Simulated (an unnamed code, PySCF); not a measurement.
Pulling on the Li1–Cl2 bond in LiCl (multiplicity 1 held). Energies count from the point at 2.017 Å.


R- and RO- levels are restricted; in cc, def2 and unpolarised 6-31G sets they are followed outwards from rest. U- levels take the lowest unrestricted solution at each point, which mixes spins at long bonds. Levels need not reach the same state.

Correlated levels freeze the cores. Rows in 6-31G* carry no dispersion term and start afresh at each structure (6-31G* with six Cartesian d functions). MP2/6-31G* freezes PySCF's default core, which is smaller on s-block atoms.

Codes used: the unnamed code with Gaussian orbitals; PySCF for 6-31G* rows. Values without a source in brackets are computed.

Energies in kcal/mol.

```tsv
R (Å)	R-HF/aug-cc-pV(T+d)Z	U-PBE/aug-cc-pV(T+d)Z	R-r2SCAN/aug-cc-pV(T+d)Z	R-MP2/6-31G*	U-MP2/aug-cc-pV(T+d)Z
1.613	34.3	31.6	32.8	37.3	35.0
1.815	6.9	___	6.4	8.2	7.3
2.017	0.0	0.0	0.0	0.0	0.0
2.219	2.6	___	2.7	1.7	2.2
2.420	9.3	9.4	9.3	8.3	8.5
2.723	21.7	21.4	21.4	21.4	20.5
3.025	34.1	33.3	33.3	34.8	32.6
3.529	51.8	50.1	50.6	54.2	50.1
4.034	65.6	___	64.0	69.6	64.0
4.639	78.0	71.9	75.6	83.7	76.8
5.445	89.9	78.4	85.1	97.3	111.3
6.454	100.0	82.5	91.5	109.0	112.0
8.067	110.7	85.5	96.4	120.8	112.1
```

Task: Complete the blanks.

Result: 
- 1.815, U-PBE/aug-cc-pV(T+d)Z: 6.1
- 4.034, U-PBE/aug-cc-pV(T+d)Z: 62.6
- 2.219, U-PBE/aug-cc-pV(T+d)Z: 2.8

Doubts at one or more of the structures used: a restricted determinant that unrestricted orbitals would lower (R-HF/aug-cc-pV(T+d)Z, R-r2SCAN/aug-cc-pV(T+d)Z, R-MP2/6-31G*); a spin-contaminated determinant (U-PBE/aug-cc-pV(T+d)Z, U-MP2/aug-cc-pV(T+d)Z).
